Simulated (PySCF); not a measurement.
# CH5N (methylamine): CCSD(T)/aug-cc-pVDZ

What is the vertical electron affinity of CH5N (methylamine) at CCSD(T)/aug-cc-pVDZ? The job is set up through a Python script.

The results are computed with PySCF 2.14.0.

2 further runs of the same task are left out: 2 set aside as unsound or not needed. Runs told in other sessions of the task aren't counted.

## 1. Starting point

CH5N has 7 atoms, charge 0, and is taken as a singlet. SMILES: `CN`. Geometry: relaxed at PBE0-D4/def2-TZVP.

Bond lengths: C1–N2 1.453 Å, C1–H3 1.100 Å, C1–H4 1.092 Å, C1–H5 1.092 Å, N2–H6 1.012 Å, N2–H7 1.012 Å. Angles: C1–N2–H6 110.6°, C1–N2–H7 110.6°, N2–C1–H3 115.4°, N2–C1–H4 109.4°, N2–C1–H5 109.4°, H6–N2–H7 106.7°, H3–C1–H4 107.7°, H3–C1–H5 107.7°, H4–C1–H5 106.9°.

## 2. The energy at CCSD(T)/aug-cc-pVDZ

File run.py:

```python
# CN
from pyscf import gto, scf, cc

system = gto.M(
    atom=[
    ('C', (-0.473800, -0.138400, -0.281500)),
    ('N', (0.801600, 0.390900, 0.170500)),
    ('H', (-0.984400, -0.806400, 0.427500)),
    ('H', (-0.327200, -0.690700, -1.212500)),
    ('H', (-1.150500, 0.689300, -0.505500)),
    ('H', (1.448000, -0.360600, 0.373500)),
    ('H', (0.686300, 0.915800, 1.027900)),
],
    spin=0,
    max_memory=1860,
    basis='aug-cc-pvdz',
    verbose=4,
    charge=0,
)

myscf = scf.RHF(system)
myscf.conv_tol = 1e-10
myscf.kernel()
if not myscf.converged:
    myscf = myscf.newton().run(myscf.mo_coeff, myscf.mo_occ)

mycc = cc.CCSD(myscf, frozen=2)
mycc.kernel()
e_t = mycc.ccsd_t()
e_final = mycc.e_tot + e_t
print('Final energy', e_final)
```

On the command line:

```bash
$ OMP_NUM_THREADS=1 python run.py
```

The log of the run:

```text
PySCF version 2.14.0

[INPUT] num. atoms = 7
[INPUT] num. electrons = 18
[INPUT] charge = 0
[INPUT] spin (= nelec alpha-beta = 2S) = 0
[INPUT] symmetry False subgroup None
[INPUT] Mole.unit = angstrom
[INPUT] Symbol           X                Y                Z      unit          X                Y                Z       unit  Magmom
[INPUT]  1 C     -0.473800000000  -0.138400000000  -0.281500000000 AA   -0.895352237819  -0.261538095640  -0.531957904065 Bohr   0.0
[INPUT]  2 N      0.801600000000   0.390900000000   0.170500000000 AA    1.514804461451   0.738693942092   0.322198304238 Bohr   0.0
[INPUT]  3 H     -0.984400000000  -0.806400000000   0.427500000000 AA   -1.860246397022  -1.523875146849   0.807857918252 Bohr   0.0
[INPUT]  4 H     -0.327200000000  -0.690700000000  -1.212500000000 AA   -0.618318387958  -1.305233834237  -2.291292926035 Bohr   0.0
[INPUT]  5 H     -1.150500000000   0.689300000000  -0.505500000000 AA   -2.174129906312   1.302588217663  -0.955256555968 Bohr   0.0
[INPUT]  6 H      1.448000000000  -0.360600000000   0.373500000000 AA    2.736323428370  -0.681435240518   0.705812707525 Bohr   0.0
[INPUT]  7 H      0.686300000000   0.915800000000   1.027900000000 AA    1.296919039289   1.730611184877   1.942449483440 Bohr   0.0

nuclear repulsion = 42.140878618108
number of shells = 41
number of NR pGTOs = 125
number of NR cGTOs = 91
basis = aug-cc-pvdz
ecp = {}

******** <class 'pyscf.scf.hf.RHF'> ********
method = RHF
initial guess = minao
damping factor = 0
level_shift factor = 0
DIIS = <class 'pyscf.scf.diis.CDIIS'>
diis_start_cycle = 1
diis_space = 8
diis_damp = 0
SCF conv_tol = 1e-10
SCF conv_tol_grad = None
SCF max_cycles = 50
direct_scf = True
direct_scf_tol = 1e-13
Set gradient conv threshold to 1e-05
Initial guess from minao.
init E= -95.2833082537953
  HOMO = -0.268172610658247  LUMO = 0.0263633610504224  gap/eV = 8.01473
cycle= 1 E= -95.2089685963616  delta_E= 0.0743  |g|= 0.267  |ddm|= 2.75
  HOMO = -0.382466554318103  LUMO = 0.0339167698700518  gap/eV = 11.33037
cycle= 2 E= -95.2288984098211  delta_E= -0.0199  |g|= 0.0803  |ddm|= 0.284
  HOMO = -0.392920649311904  LUMO = 0.0358954827857825  gap/eV = 11.66868
cycle= 3 E= -95.2305274915612  delta_E= -0.00163  |g|= 0.0288  |ddm|= 0.0856
  HOMO = -0.387159357837096  LUMO = 0.0359688706771055  gap/eV = 11.51391
cycle= 4 E= -95.2307730891953  delta_E= -0.000246  |g|= 0.00596  |ddm|= 0.031
  HOMO = -0.389004004365572  LUMO = 0.0358624999838799  gap/eV = 11.56121
cycle= 5 E= -95.230786993185  delta_E= -1.39e-05  |g|= 0.00165  |ddm|= 0.00872
  HOMO = -0.388682039096927  LUMO = 0.0358686626415081  gap/eV = 11.55261
cycle= 6 E= -95.2307887421293  delta_E= -1.75e-06  |g|= 0.000577  |ddm|= 0.00346
  HOMO = -0.388831115258701  LUMO = 0.0358657806738978  gap/eV = 11.55659
cycle= 7 E= -95.2307890052766  delta_E= -2.63e-07  |g|= 0.00017  |ddm|= 0.00131
  HOMO = -0.388832250764459  LUMO = 0.0358635206008318  gap/eV = 11.55656
cycle= 8 E= -95.2307890365517  delta_E= -3.13e-08  |g|= 3.32e-05  |ddm|= 0.000548
  HOMO = -0.388831897699393  LUMO = 0.0358637194686371  gap/eV = 11.55656
cycle= 9 E= -95.2307890376411  delta_E= -1.09e-09  |g|= 7.11e-06  |ddm|= 0.000108
  HOMO = -0.388831591855246  LUMO = 0.0358637265112627  gap/eV = 11.55655
cycle= 10 E= -95.2307890376854  delta_E= -4.43e-11  |g|= 1.28e-06  |ddm|= 2.56e-05
  HOMO = -0.388831603470117  LUMO = 0.035863739741949  gap/eV = 11.55655
Extra cycle  E= -95.2307890376858  delta_E= -3.98e-13  |g|= 5.75e-07  |ddm|= 2.49e-06
converged SCF energy = -95.2307890376858

******** <class 'pyscf.cc.ccsd.CCSD'> ********
CC2 = 0
CCSD nocc = 7, nmo = 89
frozen orbitals 2
max_cycle = 50
direct = 0
conv_tol = 1e-07
conv_tol_normt = 1e-05
diis_space = 6
diis_start_cycle = 0
diis_start_energy_diff = 1e+09
Init t2, MP2 energy = -95.5732178916625  E_corr(MP2) -0.342428853976646
Init E_corr(CCSD) = -0.342428853976812
cycle = 1  E_corr(CCSD) = -0.361330784803405  dE = -0.0189019308  norm(t1,t2) = 0.0407012
cycle = 2  E_corr(CCSD) = -0.369100947341719  dE = -0.00777016254  norm(t1,t2) = 0.0123625
cycle = 3  E_corr(CCSD) = -0.371157847770442  dE = -0.00205690043  norm(t1,t2) = 0.00519134
cycle = 4  E_corr(CCSD) = -0.371851173136509  dE = -0.000693325366  norm(t1,t2) = 0.00167607
cycle = 5  E_corr(CCSD) = -0.371823004701707  dE = 2.81684348e-05  norm(t1,t2) = 0.000502965
cycle = 6  E_corr(CCSD) = -0.371802190472546  dE = 2.08142292e-05  norm(t1,t2) = 0.000177728
cycle = 7  E_corr(CCSD) = -0.371801760726387  dE = 4.29746158e-07  norm(t1,t2) = 6.5536e-05
cycle = 8  E_corr(CCSD) = -0.37180407605743  dE = -2.31533104e-06  norm(t1,t2) = 2.64719e-05
cycle = 9  E_corr(CCSD) = -0.371803303961641  dE = 7.72095789e-07  norm(t1,t2) = 1.05629e-05
cycle = 10  E_corr(CCSD) = -0.371803328357947  dE = -2.43963069e-08  norm(t1,t2) = 4.74187e-06
CCSD converged
E(CCSD) = -95.60259236604377  E_corr = -0.3718033283579475
CCSD(T) correction = -0.0106242802512272
Final energy -95.61321664629499
```

Wall time 20 s (1 thread of Arm Neoverse V1, shared host); peak memory 0.46 GiB.

## 3. The doublet anion

File input.xyz:

```xyz
7

C     -0.473800    -0.138400    -0.281500
N      0.801600     0.390900     0.170500
H     -0.984400    -0.806400     0.427500
H     -0.327200    -0.690700    -1.212500
H     -1.150500     0.689300    -0.505500
H      1.448000    -0.360600     0.373500
H      0.686300     0.915800     1.027900
```

File calc.py:

```python
from pyscf import gto, scf, cc

system = gto.Mole()
system.atom = 'input.xyz'
system.spin = 1
system.max_memory = 1860
system.charge = -1
system.basis = 'aug-cc-pvdz'
system.verbose = 3
system.build()

mf = scf.UHF(system)
mf.conv_tol = 1e-10
mf.kernel()
if not mf.converged:
    mf = mf.newton().run(mf.mo_coeff, mf.mo_occ)

mycc = cc.CCSD(mf, frozen=2)
mycc.kernel()
e_t = mycc.ccsd_t()
etot = mycc.e_tot + e_t
print(f'total energy: {etot:.8f} hartree')
```

On the command line:

```bash
$ OMP_NUM_THREADS=1 python calc.py
```

The log of the run:

```text
converged SCF energy = -95.1953880789925  <S^2> = 0.75019205  2S+1 = 2.000192
E(UCCSD) = -95.57420709864182  E_corr = -0.3788190196493409
UCCSD(T) correction = -0.0115490473464599
total energy: -95.58575615 hartree
```

Run time: 2.3 min. Hardware: 1 thread of Arm Neoverse V1, shared host; peak memory 2.8 GiB.

## 4. Summary of results

At CCSD(T)/aug-cc-pVDZ, 2 core orbitals frozen:

| quantity | value |
| --- | --- |
| singlet CH5N: total energy | -95.61322 Eh |
| singlet CH5N: dipole moment (Hartree–Fock density) | 1.38 D |
| singlet CH5N: HOMO energy (Hartree–Fock orbitals) | -10.58 eV |
| singlet CH5N: LUMO energy (Hartree–Fock orbitals) | 0.98 eV |
| singlet CH5N: HOMO–LUMO gap (Hartree–Fock orbitals) | 11.56 eV |
| singlet CH5N: correlation energy (2 core orbitals frozen) | -382.4 mEh |
| singlet CH5N: (T) correction | -10.62 mEh |
| singlet CH5N: T1 diagnostic | 0.009 |
| doublet anion: total energy | -95.58576 Eh |
| doublet anion: HOMO energy (Hartree–Fock orbitals) (highest over α and β) | 0.95 eV |
| doublet anion: LUMO energy (Hartree–Fock orbitals) (lowest over α and β) | 3.71 eV |
| doublet anion: correlation energy (2 core orbitals frozen) | -390.4 mEh |
| doublet anion: (T) correction | -11.55 mEh |
| doublet anion: ⟨S²⟩ of the reference determinant | 0.750 |
| doublet anion: T1 diagnostic | 0.020 |
| vertical electron affinity (to the doublet anion) | -0.747 eV |

What this shows: The anion lies 0.75 eV (72.1 kJ/mol) above the neutral: the electron isn't bound at this level, and such a value depends on the basis. Mulliken charges (singlet CH5N) of the mean-field density run from -0.38 on N2 to +0.77 on C1; in a basis this large or diffuse they mean little. The triples (singlet CH5N) make up 2.8 % of the correlation energy. The triples (doublet anion) make up 3.0 % of the correlation energy. The HOMO (doublet anion) lies at positive energy, 0.95 eV: the electron is unbound at this level or held by a compact basis; values depend on the basis.
